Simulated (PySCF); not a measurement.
Gas-phase reaction: 2 CH3CHF2 + 3 C3H6 (cyclic) ⇌ 4 C2H5F + C5H6 (cyclopentadiene)

Method: PySCF energies plus ideal-gas RRHO corrections (1 bar). † marks an energy on the PBE0/def2-TZVP geometry and frequencies; other levels use their own. 6-31G* has spherical d functions here. All species are closed-shell singlets. B3LYP is the form with VWN-RPA correlation.

PBE0/def2-TZVP gives ΔH°(298 K) = -78 kJ.

**Question.** What do B3LYP/6-31G*, PBE/def2-SVP, ωB97X-V/def2-TZVP† give?

**Answer.** B3LYP/6-31G*: -95 kJ; PBE/def2-SVP: -65 kJ; ωB97X-V/def2-TZVP†: -76 kJ. For scale, ΔH°(298 K) is -78 kJ at this level, -89 kJ at ωB97M-V/def2-TZVP†, and runs from -135 to -55 kJ over the 19 levels computed († marks an energy on the PBE0/def2-TZVP geometry).
